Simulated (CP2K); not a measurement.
# BNH6 (SMILES [BH3-][NH3+]): HF/STO-3G

Aim: the energy change on altering one bond length of BNH6 at HF/STO-3G, from 2 runs. 

The results are computed with CP2K 2026.2.

4 further runs of the same task are left out: 2 that didn't finish, 2 set aside as unsound or not needed.

## Step 1: The structure to begin with

The species is BNH6 (8 atoms), meant as a singlet with charge 0. SMILES: `[BH3-][NH3+]`. Geometry: relaxed at PBE0-D4/def2-TZVP.

Bond lengths: B1–N2 1.639 Å, B1–H3 1.212 Å, B1–H4 1.212 Å, B1–H5 1.212 Å, N2–H6 1.015 Å, N2–H7 1.015 Å, N2–H8 1.015 Å. Some angles: B1–N2–H6 110.9°, B1–N2–H7 110.9°, B1–N2–H8 110.9°, N2–B1–H3 105.3°, N2–B1–H4 105.3°, N2–B1–H5 105.3°, H6–N2–H7 108.0°, H6–N2–H8 108.0°, H7–N2–H8 108.0°, H3–B1–H4 113.3°.

## Step 2: A single-point energy at HF/STO-3G

Contents of calc.inp:

```
&GLOBAL
  PROJECT_NAME calc
  RUN_TYPE ENERGY
  PRINT_LEVEL MEDIUM
&END GLOBAL

&FORCE_EVAL
  METHOD QS
  &DFT
    BASIS_SET_FILE_NAME ./sto_3g.basis
    POTENTIAL_FILE_NAME POTENTIAL
    CHARGE 0
    MULTIPLICITY 1
    &QS
      METHOD GAPW
      EPS_DEFAULT 1.0E-10
    &END QS
    # plane-wave cutoff in Ry
    &MGRID
      CUTOFF 280
      REL_CUTOFF 50
      NGRIDS 4
    &END MGRID
    # no periodic images
    &POISSON
      PERIODIC NONE
      POISSON_SOLVER MULTIPOLE
    &END POISSON
    # SCF settings
    &SCF
      SCF_GUESS ATOMIC
      EPS_SCF 1.0E-06
      MAX_SCF 40
      &OT ON
        MINIMIZER DIIS
        PRECONDITIONER FULL_ALL
      &END OT
      &OUTER_SCF
        EPS_SCF 1.0E-06
        MAX_SCF 5
      &END OUTER_SCF
    &END SCF
    # functional
    &XC
      &XC_FUNCTIONAL NONE
      &END XC_FUNCTIONAL
      # exact exchange
      &HF
        FRACTION 1
        &SCREENING
          EPS_SCHWARZ 1.0E-10
          SCREEN_ON_INITIAL_P F
        &END SCREENING
        &INTERACTION_POTENTIAL
          POTENTIAL_TYPE COULOMB
        &END INTERACTION_POTENTIAL
        &MEMORY
          MAX_MEMORY 1050
        &END MEMORY
      &END HF
    &END XC
    # extra output
    &PRINT
      &MOMENTS
        PERIODIC F
        REFERENCE COM
        MAX_MOMENT 1
      &END MOMENTS
      &MO_CUBES
        NLUMO 1
        NHOMO -1
        WRITE_CUBE F
      &END MO_CUBES
      &LOWDIN ON
      &END LOWDIN
      &HIRSHFELD OFF
      &END HIRSHFELD
    &END PRINT
  &END DFT
  # structure
  &SUBSYS
    &CELL
      ABC [angstrom] 9.5 9.1 9.9
      PERIODIC NONE
    &END CELL
    &COORD
      B     -0.191300     0.250800    -0.775400
      N      0.206500    -0.255100     0.731700
      H     -0.078200    -0.728400    -1.481000
      H     -1.332600     0.649700    -0.687200
      H      0.604400     1.126600    -1.038400
      H      0.140800     0.507000     1.398700
      H      1.156600    -0.611300     0.755300
      H     -0.414000    -0.996500     1.040500
    &END COORD
    &TOPOLOGY
      &CENTER_COORDINATES
      &END CENTER_COORDINATES
    &END TOPOLOGY
    &KIND B
      BASIS_SET STO-3G
      POTENTIAL ALL
      LEBEDEV_GRID 194
      RADIAL_GRID 100
    &END KIND
    &KIND N
      BASIS_SET STO-3G
      POTENTIAL ALL
      LEBEDEV_GRID 194
      RADIAL_GRID 100
    &END KIND
    &KIND H
      BASIS_SET STO-3G
      POTENTIAL ALL
      LEBEDEV_GRID 194
      RADIAL_GRID 100
    &END KIND
  &END SUBSYS
&END FORCE_EVAL
```

Run with:

```console
$ OMP_NUM_THREADS=1 cp2k.psmp -i calc.inp > calc.out 2>&1
```

The program printed:

```text
CP2K| version string:                                       CP2K version 2026.2
[...]
 GLOBAL| Method name                                                        CP2K
[...]
 GLOBAL| Run type                                                         ENERGY
[...]
 DFT| Spin restricted Kohn-Sham (RKS) calculation                            RKS
 DFT| Multiplicity                                                             1
[...]
 DFT| Charge                                                                   0
[...]
 QS| Method:                                                                GAPW
[...]
 QS| Density cutoff [a.u.]:                                                140.0
[...]
 QS| Relative density cutoff [a.u.]:                                        25.0
[...]
                             - Atoms:                                          8
[...]
                             - Spherical basis functions:                     16
[...]
 Number of electrons:                                                         18
[...]
     1 OT DIIS     0.15E+00    0.7     1.01705383       -69.5237940532 -6.95E+01
[...]
    29 OT DIIS     0.15E+00    0.4     0.00000095       -81.5950666419 -1.23E-10
  *** SCF run converged in    29 steps ***
[...]
  Overlap energy of the core charge distribution:               0.00001125860022
  Self energy of the core charge distribution:                -72.51475830520786
  Core Hamiltonian energy:                                     -9.72664010580063
  Hartree energy:                                              28.79771717911254
  Exchange-correlation energy:                                  0.00000000000000
  Hartree-Fock Exchange energy:                               -12.72577951783164
[...]
                     Mulliken Population Analysis
 #  Atom  Element  Kind  Atomic population                           Net charge
       1     B        1          4.917249                              0.082751
       2     N        2          7.411894                             -0.411894
       3     H        3          1.142683                             -0.142683
       4     H        3          1.142725                             -0.142725
       5     H        3          1.142686                             -0.142686
       6     H        3          0.747549                              0.252451
       7     H        3          0.747621                              0.252379
       8     H        3          0.747592                              0.252408
 # Total charge                             18.000000                  0.000000
[...]
  Dipole moment [Debye]
    X=  0.1428343E+01 Y= -0.1816491E+01 Z=  0.5410195E+01  Total=      5.8830275
[...]
 HOMO - LUMO gap [eV] :   23.713987
 ENERGY| Total FORCE_EVAL ( QS ) energy [hartree]            -81.595066641891208
[...]
```

It took 16 s on 1 thread of Intel Xeon Platinum 8259CL at 2.50GHz (Skylake/Cascade Lake), shared host; peak memory 0.5 GiB.

## Step 3: The distorted shape

Contents of run.inp:

```
&FORCE_EVAL
  METHOD Quickstep
  &DFT
    BASIS_SET_FILE_NAME ./sto_3g.basis
    POTENTIAL_FILE_NAME POTENTIAL
    CHARGE 0
    MULTIPLICITY 1
    &QS
      METHOD GAPW
      EPS_DEFAULT 1.0E-10
    &END QS
    &MGRID
      CUTOFF 280
      REL_CUTOFF 50
      NGRIDS 4
    &END MGRID
    &POISSON
      PERIODIC NONE
      POISSON_SOLVER MULTIPOLE
    &END POISSON
    &SCF
      SCF_GUESS ATOMIC
      EPS_SCF 1.0E-07
      MAX_SCF 80
      ADDED_MOS 5
      &DIAGONALIZATION
        ALGORITHM STANDARD
      &END DIAGONALIZATION
      &MIXING
        METHOD DIRECT_P_MIXING
        ALPHA 0.4
      &END MIXING
    &END SCF
    &XC
      &XC_FUNCTIONAL NONE
      &END XC_FUNCTIONAL
      &HF
        FRACTION 1
        &SCREENING
          EPS_SCHWARZ 1.0E-10
          SCREEN_ON_INITIAL_P F
        &END SCREENING
        &INTERACTION_POTENTIAL
          POTENTIAL_TYPE COULOMB
        &END INTERACTION_POTENTIAL
        &MEMORY
          MAX_MEMORY 1050
        &END MEMORY
      &END HF
    &END XC
    &PRINT
      &MOMENTS
        PERIODIC F
        REFERENCE COM
        MAX_MOMENT 1
      &END MOMENTS
      &MO ON
        ENERGIES T
        OCCUPATION_NUMBERS T
        NDIGITS 6
        &EACH
          QS_SCF 0
        &END EACH
        ADD_LAST NUMERIC
      &END MO
      &LOWDIN ON
      &END LOWDIN
      &HIRSHFELD OFF
      &END HIRSHFELD
    &END PRINT
  &END DFT
  &SUBSYS
    &CELL
      ABC [angstrom] 9.5 9.3 10.2
      PERIODIC NONE
    &END CELL
    &COORD
      B      4.646700     4.946484     4.542138
      N      5.044500     4.440584     6.049238
      H      4.816346     3.477717     3.483762
      H      3.505400     5.345384     4.630338
      H      5.442400     5.822284     4.279138
      H      4.978800     5.202684     6.716238
      H      5.994600     4.084384     6.072838
      H      4.424000     3.699184     6.358038
    &END COORD
    &KIND B
      BASIS_SET STO-3G
      POTENTIAL ALL
      LEBEDEV_GRID 194
      RADIAL_GRID 100
    &END KIND
    &KIND N
      BASIS_SET STO-3G
      POTENTIAL ALL
      LEBEDEV_GRID 194
      RADIAL_GRID 100
    &END KIND
    &KIND H
      BASIS_SET STO-3G
      POTENTIAL ALL
      LEBEDEV_GRID 194
      RADIAL_GRID 100
    &END KIND
  &END SUBSYS
&END FORCE_EVAL

&GLOBAL
  PROJECT run
  RUN_TYPE ENERGY
  PRINT_LEVEL MEDIUM
&END GLOBAL
```

Run with:

```console
$ OMP_NUM_THREADS=1 cp2k.psmp run.inp > run.out
```

The program printed:

```text
CP2K| version string:                                       CP2K version 2026.2
[...]
 GLOBAL| Method name                                                        CP2K
[...]
 GLOBAL| Run type                                                         ENERGY
[...]
 DFT| Spin restricted Kohn-Sham (RKS) calculation                            RKS
 DFT| Multiplicity                                                             1
[...]
 DFT| Charge                                                                   0
[...]
 QS| Method:                                                                GAPW
[...]
 QS| Density cutoff [a.u.]:                                                140.0
[...]
 QS| Relative density cutoff [a.u.]:                                        25.0
[...]
                             - Atoms:                                          8
[...]
                             - Spherical basis functions:                     16
[...]
 Number of electrons:                                                         18
[...]
     1 P_Mix/Diag. 0.40E+00    0.6     1.33910733       -80.6692474666 -8.07E+01
[...]
    16 DIIS/Diag.  0.36E-07    0.4     0.00000001       -81.4701783611  2.84E-14
  *** SCF run converged in    16 steps ***
[...]
  Overlap energy of the core charge distribution:               0.00000769744627
  Self energy of the core charge distribution:                -72.51475830520786
  Core Hamiltonian energy:                                     -9.79728778397560
  Hartree energy:                                              28.90249164744455
  Exchange-correlation energy:                                  0.00000000000000
  Hartree-Fock Exchange energy:                               -12.62437073793108
[...]
                     Mulliken Population Analysis
 #  Atom  Element  Kind  Atomic population                           Net charge
       1     B        1          4.859476                              0.140524
       2     N        2          7.417274                             -0.417274
       3     H        3          1.242480                             -0.242480
       4     H        3          1.129255                             -0.129255
       5     H        3          1.129203                             -0.129203
       6     H        3          0.743153                              0.256847
       7     H        3          0.739552                              0.260448
       8     H        3          0.739608                              0.260392
 # Total charge                             18.000000                 -0.000000
[...]
  Dipole moment [Debye]
    X=  0.1343685E+01 Y= -0.9098894E+00 Z=  0.6172913E+01  Total=      6.3826513
 ENERGY| Total FORCE_EVAL ( QS ) energy [hartree]            -81.470178361114620
[...]
```

It took 8.7 s on 1 thread of Intel Xeon Platinum 8259CL at 2.50GHz (Skylake/Cascade Lake), shared host; peak memory 0.52 GiB.

## Step 4: Outcome

Level: HF/STO-3G.

| quantity | value |
| --- | --- |
| first shape: total energy | -81.59507 Eh |
| first shape: dipole moment | 5.88 D |
| first shape: HOMO energy | -9.46 eV |
| first shape: LUMO energy | 14.26 eV |
| first shape: HOMO–LUMO gap | 23.71 eV |
| distorted shape: total energy | -81.47018 Eh |
| distorted shape: dipole moment | 6.38 D |
| distorted shape: HOMO energy | -6.39 eV |
| distorted shape: LUMO energy | 11.83 eV |
| distorted shape: HOMO–LUMO gap | 18.22 eV |
| energy change with the B1–H3 bond stretched from 1.212 to 1.818 Å | 3.398 eV |

With the B1–H3 bond stretched from 1.212 to 1.818 Å the energy rises by 3.40 eV (328 kJ/mol). The first shape isn't relaxed at this level, so the change isn't measured from a minimum. The minimal basis adds a large error of its own.
